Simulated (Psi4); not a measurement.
# CH2BN (BH2(CN)) at HSE06/cc-pVTZ

What is the vertical singlet–triplet gap of CH2BN (BH2(CN)) at HSE06/cc-pVTZ? 

The results are computed with Psi4 1.11.

1 further run of the same task is left out (set aside as unsound or not needed).

## (1) The molecule

The species is CH2BN (5 atoms), meant as a singlet with charge 0. As SMILES, `[H]B([H])C#N`. The coordinates come from a GFN2-xTB relaxation.

Bond lengths: B1–C4 1.511 Å, C4–N5 1.149 Å, B1–H2 1.166 Å, B1–H3 1.166 Å. Angles: B1–C4–N5 180.0°, H2–B1–C4 118.9°, H3–B1–C4 118.9°, H2–B1–H3 122.2°.

## (2) Energy and gradient at HSE06/cc-pVTZ

job.py

```python
import psi4

psi4.set_memory(1600000000)
psi4.set_num_threads(1)
psi4.set_output_file('psi4.out', False)

molecule = psi4.geometry("""
B      0.57398541     0.99694391     0.01606267
H      2.77574312     0.95618252     0.11020883
H     -0.56364861     2.88372207    -0.05096591
C     -0.85164287    -1.47702884    -0.02277120
N     -1.93443704    -3.35981967    -0.05253439
units au
symmetry c1
no_reorient
no_com
""")

psi4.set_options({
    'basis': 'cc-pVTZ',
    'puream': True,
    'e_convergence': 1e-09,
    'd_convergence': 1e-08,
    'scf_type': 'pk',
    'dft_radial_points': 99,
    'dft_spherical_points': 590,
})

E, wfn = psi4.gradient('hse06', molecule=molecule, return_wfn=True)
psi4.oeprop(wfn, 'DIPOLE', 'MULLIKEN_CHARGES', 'QUADRUPOLE')
print('gradient / Eh bohr^-1')
print(E.np.round(6))
print(f'energy = {wfn.energy():.10f} Eh')
```

Launch:

```bash
$ python job.py
```

psi4.out, cut to the lines that bear on the results:

```text
[...]
  Running in c1 symmetry.
[...]
  Nuclear repulsion =   46.535006348143213
[...]
  Multiplicity = 1
[...]
  Nalpha       = 10
  Nbeta        = 10
[...]
    Number of basis functions: 118
[...]
   @RKS iter   1:  -118.64063928237761   -6.56120e-01   4.28656e-03 ADIIS/DIIS
[...]
   @RKS iter  10:  -118.76609927592503   -3.45324e-12   2.40223e-09 DIIS
[...]
    Orbital Energies [Eh]
    ---------------------
    Doubly Occupied:
       1A    -14.396919     2A    -10.247734     3A     -6.828075
       4A     -0.938191     5A     -0.623902     6A     -0.454609
       7A     -0.418233     8A     -0.380819     9A     -0.374855
      10A     -0.343557
[...]
  @RKS Final Energy:  -118.76609927592503
   => Energetics <=
    Nuclear Repulsion Energy =             46.5350063481432130
    One-Electron Energy =                -251.0913626804072010
    Two-Electron Energy =                  98.9346357987283227
    DFT Exchange-Correlation Energy =     -13.1443787423893585
    Empirical Dispersion Energy =           0.0000000000000000
    VV10 Nonlocal Energy =                  0.0000000000000000
    Total Energy =                       -118.7660992759250291
[...]
  -Total Gradient:
     Atom            X                  Y                   Z
    ------   -----------------  -----------------  -----------------
       1        0.002537018717     0.004320582071     0.000131022693
       2       -0.010673535296     0.000046036876    -0.000480630694
       3        0.005373001377    -0.009201309414     0.000293705639
       4       -0.002750009672    -0.004697630837    -0.000095922668
       5        0.005516727598     0.009537890677     0.000151899660
[...]
 Multipole Moments:
 ------------------------------------------------------------------------------------
     Multipole            Electronic (a.u.)      Nuclear  (a.u.)        Total (a.u.)
 ------------------------------------------------------------------------------------
 L = 1.  Multiply by 2.5417464519 to convert [e a0] to [Debye]
 Dipole X            :         14.0927162          -13.5688949            0.5238213
 Dipole Y            :         24.4663302          -23.5562866            0.9100437
 Dipole Z            :          0.3794288           -0.3648117            0.0146171
 Magnitude           :                                                    1.0501342
 L = 2.  Multiply by 1.3450342976 to convert [e a0^2] to [Debye ang]
 Quadrupole XX       :        -54.9302791           40.2158460          -14.7144331
 Quadrupole XY       :        -58.9431970           56.9327912           -2.0104058
[...]
  Mulliken Charges: (a.u.)
   Center  Symbol    Alpha    Beta     Spin     Total
       1     B     2.49098  2.49098  0.00000  0.01804
       2     H     0.47005  0.47005  0.00000  0.05991
       3     H     0.47005  0.47005  0.00000  0.05990
       4     C     3.04225  3.04225  0.00000 -0.08450
       5     N     3.52668  3.52668  0.00000 -0.05335
   Total alpha = 10.00000, Total beta = 10.00000, Total charge = -0.00000
```

The script printed:

```text
gradient / Eh bohr^-1
[[ 2.5370e-03  4.3210e-03  1.3100e-04]
 [-1.0674e-02  4.6000e-05 -4.8100e-04]
 [ 5.3730e-03 -9.2010e-03  2.9400e-04]
 [-2.7500e-03 -4.6980e-03 -9.6000e-05]
 [ 5.5170e-03  9.5380e-03  1.5200e-04]]
energy = -118.7660992759 Eh
```

Wall time 1.8 min (1 thread of Intel Xeon Platinum 8175M at 2.50GHz (Skylake/Cascade Lake), shared host); peak memory 0.91 GiB.

## (3) The triplet, same level

ch2bn.xyz

```xyz
5
CH2BN
B      0.303740     0.527560     0.008500
H      1.468860     0.505990     0.058320
H     -0.298270     1.526000    -0.026970
C     -0.450670    -0.781610    -0.012050
N     -1.023660    -1.777940    -0.027800
```

ch2bn.py

```python
import psi4

psi4.set_memory(1600000000)
psi4.set_num_threads(1)
psi4.core.set_output_file('output.dat', False)

with open('ch2bn.xyz') as f:
    atoms = ''.join(f.readlines()[2:])
geom = psi4.geometry('0 3\n' + atoms + 'symmetry c1')

psi4.set_options({
    'basis': 'cc-pVTZ',
    'reference': 'uks',
    'puream': True,
    'e_convergence': 1e-09,
    'd_convergence': 1e-08,
    'scf_type': 'pk',
    'dft_radial_points': 99,
    'dft_spherical_points': 590,
    'maxiter': 200,
})

E = psi4.gradient("HSE06", molecule=geom)
print('gradient / Eh bohr^-1')
print(E.np.round(6))
```

Launch:

```bash
$ python ch2bn.py
```

output.dat, cut to the lines that bear on the results:

```text
[...]
  Running in c1 symmetry.
[...]
  Nuclear repulsion =   46.535006320143779
[...]
  Multiplicity = 3
[...]
  Nalpha       = 11
  Nbeta        = 9
[...]
    Number of basis functions: 118
[...]
   @UKS iter   1:  -118.47168404618414   -4.87165e-01   4.35358e-03 DIIS/ADIIS
[...]
   @UKS iter  15:  -118.61572769778884   -6.72173e-12   2.34728e-09 DIIS
[...]
   @S^2 Observed:                2.019248014E+00
[...]
  @UKS Final Energy:  -118.61572769778884
   => Energetics <=
    Nuclear Repulsion Energy =             46.5350063201437791
    One-Electron Energy =                -250.6437652551089457
    Two-Electron Energy =                  98.6061150891274849
    DFT Exchange-Correlation Energy =     -13.1130838519511439
    Empirical Dispersion Energy =           0.0000000000000000
    VV10 Nonlocal Energy =                  0.0000000000000000
    Total Energy =                       -118.6157276977888415
[...]
 Multipole Moments:
 ------------------------------------------------------------------------------------
     Multipole            Electronic (a.u.)      Nuclear  (a.u.)        Total (a.u.)
 ------------------------------------------------------------------------------------
 L = 1.  Multiply by 2.5417464519 to convert [e a0] to [Debye]
 Dipole X            :         -0.8977847            1.1688179            0.2710332
 Dipole Y            :         -1.5571397            2.0286781            0.4715384
 Dipole Z            :         -0.0237847            0.0309818            0.0071971
 Magnitude           :                                                    0.5439294
[...]
  -Total Gradient:
     Atom            X                  Y                   Z
    ------   -----------------  -----------------  -----------------
       1        0.040365335668     0.069956989646     0.001069792332
       2       -0.026084285049    -0.007952815580    -0.001036343411
       3        0.006166893621    -0.026554601086     0.000520105994
       4       -0.081582444820    -0.141706319400    -0.002225427977
       5        0.061136724592     0.106260771390     0.001671919224
[...]
```

Standard output:

```text
gradient / Eh bohr^-1
[[ 0.040365  0.069957  0.00107 ]
 [-0.026084 -0.007953 -0.001036]
 [ 0.006167 -0.026555  0.00052 ]
 [-0.081582 -0.141706 -0.002225]
 [ 0.061137  0.106261  0.001672]]
```

Run time: 2.6 min. Hardware: 1 thread of Intel Xeon Platinum 8175M at 2.50GHz (Skylake/Cascade Lake), shared host; peak memory 0.91 GiB.

## (4) Outcome

Level: HSE06/cc-pVTZ.

| quantity | value |
| --- | --- |
| singlet: total energy | -118.76610 Eh |
| singlet: dipole moment | 2.67 D |
| singlet: HOMO energy | -9.35 eV |
| singlet: LUMO energy | -3.69 eV |
| singlet: HOMO–LUMO gap | 5.66 eV |
| singlet: largest force on an atom | 0.567 eV/Å |
| triplet: total energy | -118.61573 Eh |
| triplet: dipole moment | 1.38 D |
| triplet: HOMO energy (highest over α and β) | -5.40 eV |
| triplet: ⟨S²⟩ | 2.019 |
| triplet: largest force on an atom | 8.409 eV/Å |
| vertical energy of the triplet above the singlet | 4.092 eV |

What this shows: At this shape the triplet lies 4.09 eV (395 kJ/mol) above the singlet. The largest force (singlet) is 0.57 eV/Å: the shape isn't a stationary point for this species at this level. Mulliken charges (singlet) run from -0.08 on C4 to +0.06 on H2.
